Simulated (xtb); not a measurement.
Input for xtb, for the dimethylamine anion set to five unpaired electrons (a sextet, far above the doublet, and no bound state: three electrons sit in orbitals of positive energy, held only by the small basis, so the results show what the model gives and not a real anion) at a fixed geometry:
```
$ xtb mol.xyz --gfn 1 --chrg -1 --uhf 5 --json

# file mol.xyz
10

C      1.18970000     0.18650000     0.13320000
N     -0.00830000     0.19880000    -0.68070000
C     -1.20580000    -0.08280000     0.08390000
H      1.35830000    -0.76830000     0.65570000
H      1.10620000     0.97390000     0.88260000
H      2.04980000     0.39670000    -0.49920000
H      0.08390000    -0.48530000    -1.42740000
H     -1.17930000    -1.05360000     0.60350000
H     -2.06480000    -0.06590000    -0.58390000
H     -1.32970000     0.70000000     0.83240000
```

### Question
Predict the total energy from GFN1-xTB run with xtb.

### Answer
-10.5126 Eh

### Question
Give the Mulliken charges of this sextet in atom order at the level GFN1-xTB.

### Answer
C1 0.22, N2 -0.03, C3 0.22, H4 -0.18, H5 -0.22, H6 -0.21, H7 -0.18, H8 -0.18, H9 -0.21, H10 -0.22
